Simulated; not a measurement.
in.yaml

```yaml
crystal:
  periodic: [false, false, false]
  atoms:
    - {symbol: Si, position_ang: [0.000000, 0.000000, -1.757378]}
    - {symbol: B, position_ang: [0.000000, 0.000000, 5.030622]}
    - {symbol: H, position_ang: [0.000000, 0.000000, -3.273243]}
basis:
  gaussian: {orbitals: 6-31G}
magnetization: {spin_polarized: false}
hamiltonian: {xc: {name: PBE0}}
correlation: {method: ccsdt, electrons: all, diis_vectors: 1}
output: {forces: true}
```

```sh
$ dft run in.yaml --threads 1 --pin off --events-out ev --progress --plain --max-ram 2393MiB
```

Log:

```
476 factors; integrals over basis functions are off by at most 7.5e-8 eV
mean field evaluation 1: about -8548.5262 eV, gradient 1.5e1 eV
mean field evaluation 2: about -8548.5239 eV, gradient 1.5e1 eV
mean field evaluation 4: about -8307.3363 eV, gradient 1.2e2 eV
mean field evaluation 8: about -8554.4777 eV, gradient 1.9e0 eV
mean field evaluation 16: about -8554.5396 eV, gradient 1.1e-6 eV
mean field evaluation 32: about -8554.5385 eV, gradient 7.6e-3 eV
mean field evaluation 64: about -8554.5384 eV, gradient 3.5e-1 eV
mean field -8554.53959032 eV, -314.3735314692 hartree, gradient 7.3e-9 eV, S^2 0.000000; 4 other end points of the search recorded, 0 dependent functions left out; unrestricted orbitals would lower it
mean field evaluation 96: about -8538.4277 eV, gradient 1.2e1 eV
unrestricted determinant -8541.96660507 eV, -313.9114827834 hartree, S^2 1.0036
reference -8537.50544389 eV, -313.7475381339 hartree; 10, 10 occupied and 14, 14 virtual orbitals, 476 factors
second order -6.64836162 eV of doubles, -0.22199683 eV of singles
cycle   1  -3.59513748 eV  change    -1.3e0 eV  update   1.6e-1
cycle   2  -4.42914494 eV  change   -8.3e-1 eV  update   1.4e-1
...
cycle 151  -6.95608565 eV  change  -2.9e-14 eV  update   1.1e-9
cycle 152  -6.95608565 eV  change  -1.1e-14 eV  update  9.9e-10
cycle 153  -6.95608565 eV  change  -3.0e-14 eV  update  9.5e-10
cycle 154  -6.95608565 eV  change  -1.2e-14 eV  update  9.4e-10
cycle 155  -6.95608565 eV  change  -3.3e-14 eV  update  9.5e-10
cycle 156  -6.95608565 eV  change  -7.1e-15 eV  update  9.2e-10
cycle 157  -6.95608565 eV  change  -2.7e-14 eV  update  8.6e-10
cycle 158  -6.95608565 eV  change  -8.9e-16 eV  update  7.9e-10
cycle 159  -6.95608565 eV  change  -2.2e-14 eV  update  7.2e-10
cycle 160  -6.95608565 eV  change  -6.2e-15 eV  update  6.9e-10
WARN: these amplitudes may be one of several solutions (largest doubles amplitude 1.00, level shift 10.58 eV)
the calculation of the forces begins
Total energy: -8544.46152954 eV, -314.0031695667 hartree
Atom 0 at     0.000000     0.000000    -1.757378 Å, force    -0.000000    -0.000000     1.024909 eV/Å
Atom 1 at     0.000000     0.000000     5.030622 Å, force     0.000000     0.000000    -0.001199 eV/Å
Atom 2 at     0.000000     0.000000    -3.273243 Å, force     0.000000    -0.000000    -1.023710 eV/Å
Dipole moment:     0.000000    -0.000000    -0.109908 e Å
```

Forces (eV/Å):
```
Si   0.000  0.000  1.025
B    0.000  0.000 -0.001
H    0.000  0.000 -1.024
```

Ran on 1 thread of Arm Neoverse V1, shared host: 44 s wall, 0.18 GiB peak host memory.
